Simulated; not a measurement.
C₆H₁₁, 17 atoms. Hardware: 4 threads of Arm Neoverse V1 on a shared host.

Correlated methods freeze 6 core orbitals.

(1) How many basis functions does each of these runs have, and roughly what does it cost? PBE0-D4/def2-SVP, charge 0 doublet, energy with a search over starts; revPBE-D4/def2-TZVP, charge 0 doublet, energy, from earlier orbitals; PBE0-D4/def2-TZVP, charge 0 doublet, energy, from earlier orbitals; PBE-D4/def2-SVP, charge 0 doublet, energy, from earlier orbitals; PBE-QIDH/def2-TZVP, charge 0 doublet, energy, from earlier orbitals; B97M-V/def2-TZVP, charge 0 doublet, energy, from earlier orbitals; MP2/def2-TZVP, charge 0 doublet, energy, from earlier orbitals; PBE0-D4/def2-SVP, charge 0 doublet, relaxation, 4 steps; r2SCAN-D4/def2-TZVP, charge 0 doublet, energy, from earlier orbitals; PBE-D4/def2-TZVP, charge 0 doublet, energy and forces, from earlier orbitals; CCSD(T)/def2-SVP, charge 0 doublet, energy, from earlier orbitals; PBE0-D4/def2-SVP, charge 0 doublet, energy, from earlier orbitals.

Answers

(1) Other jobs shared the machine, so times can vary by a factor of up to 3. A dash marks memory too small to be measured apart from the calling script's.

```
                                                                         run  functions  fitting or Cholesky vectors  wall time  peak host memory (GiB)
            PBE-D4/def2-SVP, charge 0 doublet, energy, from earlier orbitals        139                         1586      3.9 s                       –
           PBE0-D4/def2-SVP, charge 0 doublet, energy, from earlier orbitals        139                         1586      6.5 s                       –
PBE-D4/def2-TZVP, charge 0 doublet, energy and forces, from earlier orbitals        252                         1564        8 s                       –
        revPBE-D4/def2-TZVP, charge 0 doublet, energy, from earlier orbitals        252                         1564       11 s                       –
        PBE0-D4/def2-SVP, charge 0 doublet, energy with a search over starts        139                         1586       11 s                       –
        r2SCAN-D4/def2-TZVP, charge 0 doublet, energy, from earlier orbitals        252                         1564       13 s                       –
              MP2/def2-TZVP, charge 0 doublet, energy, from earlier orbitals        252                         1746       15 s                    0.79
          PBE0-D4/def2-TZVP, charge 0 doublet, energy, from earlier orbitals        252                         1564       15 s                     0.9
                     PBE0-D4/def2-SVP, charge 0 doublet, relaxation, 4 steps        139                         1613       17 s                       –
         PBE-QIDH/def2-TZVP, charge 0 doublet, energy, from earlier orbitals        252                         1746       19 s                    0.89
           B97M-V/def2-TZVP, charge 0 doublet, energy, from earlier orbitals        252                         1564       27 s                    0.62
           CCSD(T)/def2-SVP, charge 0 doublet, energy, from earlier orbitals        139                         1452    1.8 min                     2.8
```
